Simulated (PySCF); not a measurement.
# One shape, several levels: [SiH5]− (SMILES [H][Si-]([H])([H])([H])[H])

Wanted: a comparison of 4 runs (PBE/STO-3G, wB97X-V/STO-3G, CCSDTQ/STO-3G, NEVPT2(10,9)/STO-3G) of [SiH5]−. 

Program for the calculation: PySCF 2.14.0.

4 further runs of the same task are left out: 4 set aside as unsound or not needed.

### Step 1. The structure to begin with

[SiH5]−: 6 atoms, total charge -1, spin state singlet. As SMILES, `[H][Si-]([H])([H])([H])[H]`. The Si1–H4 distance was set to 2.684 Å, away from the relaxed value. At this shape a bond of the SMILES string is far longer than usual.

Bond lengths: Si1–H2 1.639 Å, Si1–H3 1.644 Å, Si1–H5 1.491 Å, Si1–H6 1.491 Å. Angles: H2–Si1–H3 179.9°, H2–Si1–H5 90.0°, H2–Si1–H6 90.1°, H3–Si1–H5 90.0°, H3–Si1–H6 90.0°, H5–Si1–H6 120.0°.

### Step 2. The energy at PBE/STO-3G (run 1)

start.xyz reads:

```xyz
6
H5Si
Si    -1.192899    -0.009066    -0.012714
H     -1.212549    -0.017086     1.625726
H     -1.170869    -0.001436    -1.656624
H      1.490630     0.011850     0.019200
H     -1.950209     1.275804    -0.016804
H     -1.927389    -1.306546    -0.029704
```

calc.py reads:

```python
from pyscf import gto, dft

mol = gto.M(
    atom='start.xyz',
    verbose=3,
    spin=0,
    max_memory=1860,
    basis='sto-3g',
    charge=-1,
)

mf = dft.RKS(mol)
mf.xc = 'pbe'
mf.conv_tol = 1e-10
mf.grids.level = 5
mf.kernel()
if not mf.converged:
    mf = mf.newton().run(mf.mo_coeff, mf.mo_occ)

e_tot = mf.e_tot
print(f'total energy: {e_tot:.8f} hartree')
```

Started as:

```sh
$ OMP_NUM_THREADS=1 python calc.py
```

The program printed:

```text
converged SCF energy = -288.590206650034
total energy: -288.59020665 hartree
```

It took 2.8 s on 1 thread of Arm Neoverse V1, shared host; peak memory 0.18 GiB.

### Step 3. The energy at wB97X-V/STO-3G (run 2)

mol.xyz reads:

```xyz
6

Si    -1.192899    -0.009066    -0.012714
H     -1.212549    -0.017086     1.625726
H     -1.170869    -0.001436    -1.656624
H      1.490630     0.011850     0.019200
H     -1.950209     1.275804    -0.016804
H     -1.927389    -1.306546    -0.029704
```

input.py reads:

```python
from pyscf import gto, dft

system = gto.M(
    atom='mol.xyz',
    verbose=3,
    charge=-1,
    max_memory=1860,
    basis='sto-3g',
)

myscf = dft.RKS(system, xc='wb97x-v')
myscf.grids.level = 5
myscf.nlcgrids.level = 1
myscf.conv_tol = 1e-10
myscf.kernel()
if not myscf.converged:
    myscf = myscf.newton().run(myscf.mo_coeff, myscf.mo_occ)

energy = myscf.e_tot
print('E = %.10f Eh' % energy)
```

Started as:

```sh
$ OMP_NUM_THREADS=1 python input.py
```

The program printed:

```text
converged SCF energy = -288.685754223904
E = -288.6857542239 Eh
```

Wall time 14 s (1 thread of Arm Neoverse V1, shared host); peak memory 0.18 GiB.

Run 3 isn't shown in full; the table further down has it.

### Step 4. A single-point energy at NEVPT2(10,9)/STO-3G (run 4)

calc.py reads:

```python
import numpy
from pyscf import gto, scf, mp, mcscf, mrpt

molecule = gto.M(
    atom='''
Si    -2.254252    -0.017132    -0.024026
H     -2.291386    -0.032288     3.072177
H     -2.212622    -0.002714    -3.130566
H      2.816882     0.022393     0.036283
H     -3.685361     2.410920    -0.031755
H     -3.642237    -2.469014    -0.056132
''',
    max_memory=1860,
    verbose=3,
    basis='sto-3g',
    unit='bohr',
    spin=0,
    charge=-1,
)

mf = scf.RHF(molecule)
mf.conv_tol = 1e-10
mf.kernel()
if not mf.converged:
    mf = mf.newton().run(mf.mo_coeff, mf.mo_occ)

pt = mp.MP2(scf.addons.convert_to_uhf(mf)).run()
noons, natorbs = mcscf.addons.make_natural_orbitals(pt)
print('natural occupations', numpy.round(noons[:40], 4))
cas = mcscf.CASSCF(mf, 9, 10)
cas.fix_spin_(ss=0.0)
cas.natorb = True
cas.kernel(natorbs)
e_pt2 = mrpt.NEVPT(cas).kernel()
etot = cas.e_tot + e_pt2
print('E(%s) = %.9f' % ('NEVPT2', etot))
```

Started as:

```sh
$ OMP_NUM_THREADS=1 python calc.py
```

The program printed:

```text
converged SCF energy = -288.027419905165
E(UMP2) = -288.110359196603  E_corr = -0.0829392914384402
E(SCS-UMP2) = -288.123997226398  E_corr = -0.0965773212334788
natural occupations [2.     1.9999 1.9998 1.9998 1.9998 1.9917 1.9881 1.9841 1.9777 1.9207
 0.096  0.0158 0.0147 0.0118]
CASSCF energy = -288.152079623501
CASCI E = -288.152079623501  E(CI) = -14.3395565825446  S^2 = 0.0000000
Sr    (-1)',   E = -0.00000000000000
Si    (+1)',   E = -0.00057176731609
Sijrs (0)  ,   E = 0.00000000000000
Sijr  (+1) ,   E = -0.00000000000000
Srsi  (-1) ,   E = -0.00000000000000
Srs   (-2) ,   E = 0.00000000000000
Sij   (+2) ,   E = -0.00227706187508
Sir   (0)' ,   E = -0.00000000000000
Nevpt2 Energy = -0.002848829191165
E(NEVPT2) = -288.154928453
```

It took 7.2 s on 1 thread of Arm Neoverse V1, shared host; peak memory 0.14 GiB.

### Step 5. All runs side by side

```
run                level  nlc grid  integration grid  energy (Eh)  HOMO energy (eV)  LUMO energy (eV)  HOMO–LUMO gap (eV)  wall time
  1           PBE/STO-3G         –                 5  -288.590207              6.07              8.52                2.45      2.8 s
  2       wB97X-V/STO-3G         1                 5  -288.685754              3.16             11.29                8.13       14 s
  3        CCSDTQ/STO-3G         –                 –  -288.151829              3.14             12.39                9.25      3.6 s
  4  NEVPT2(10,9)/STO-3G         –                 –  -288.154928              3.14             12.39                9.25      7.2 s
```

### Step 6. Outcome

```
                                                    quantity          value
                                         run 4: total energy  -288.15493 Eh
                  run 4: HOMO energy (Hartree–Fock orbitals)        3.14 eV
                  run 4: LUMO energy (Hartree–Fock orbitals)       12.39 eV
run 4: HOMO–LUMO gap (to an unbound level, set by the basis)        9.25 eV
```

What this shows: Totals of different functionals can't be ranked against each other. In runs 1, 2, 3, 4 the HOMO lies above zero, so the outermost electron may be held by the basis alone. In runs 1, 2, 3, 4 the basis is minimal, so the values are rough. All runs together took 28 s, the longest 14 s.
